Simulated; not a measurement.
Input file for the program: R-wB97M-V/def2-TZVPPD on SiH4 (SMILES [SiH4]) with ghost functions, monomers drawn apart or pushed together. Files ending in .json are basis or fitting sets from the Basis Set Exchange.

Input:
```yaml
crystal:
  periodic: [false, false, false]
  atoms:
    - {symbol: Si, position_ang: [0.00474387, -0.08228078, 0.19729922]}
    - {symbol: H, position_ang: [0.31397630, -0.62958426, -1.14309886]}
    - {symbol: H, position_ang: [-1.42185911, 0.30733567, 0.25608056]}
    - {symbol: H, position_ang: [0.85178177, 1.10246107, 0.45833281]}
    - {symbol: H, position_ang: [0.27391406, -1.11349795, 1.22468440]}
basis:
  gaussian:
    orbitals: def2-TZVPPD.json
    ghost_atoms:
      - {symbol: As, position_ang: [0.10572598, 0.39537318, 3.84711832]}
      - {symbol: H, position_ang: [-0.63238958, 0.98589964, 5.04481692]}
      - {symbol: H, position_ang: [-0.72931876, -0.87931561, 3.89012476]}
      - {symbol: H, position_ang: [-0.85650210, 1.05363071, 2.86357875]}
hamiltonian:
  xc: {name: wB97M-V}
scf: {lower_state_search: off}
```

It printed:

```
Functional definition: wB97M-V
[...]
these checks for a lower state are left out or cut short: stability, starts, cluster_reference, orbital_swaps, neighbouring_geometries, increment
integrals: 0.19 GiB planned
1101 factors; their error is unknown
integrals: 0.22 GiB planned
312 factors; integrals over basis functions are off by at most 3.9e-5 eV
mean field: 1.30 GiB planned
mean field evaluation 1: about -7941.3998 eV, gradient 6.2e0 eV
mean field evaluation 2: about -7941.5355 eV, gradient 1.1e0 eV
mean field evaluation 4: about -7941.5473 eV, gradient 3.7e-1 eV
mean field evaluation 8: about -7941.5497 eV, gradient 2.3e-2 eV
mean field -7941.54973425 eV, -291.8465697580 hartree, gradient 3.7e-6 eV, S^2 0.000000; 0 other end points of the search recorded, 0 dependent functions left out
reference -7941.54978187 eV, -291.8465715079 hartree; 9, 9 occupied and 212, 212 virtual orbitals, 1101 factors
Total energy: -7941.54978187 eV, -291.8465715079 hartree
Checks for a lower state left out: stability, starts, cluster_reference, orbital_swaps, neighbouring_geometries, increment
```

Self-consistency was reached.

Cost: around 5 core-seconds (rough).
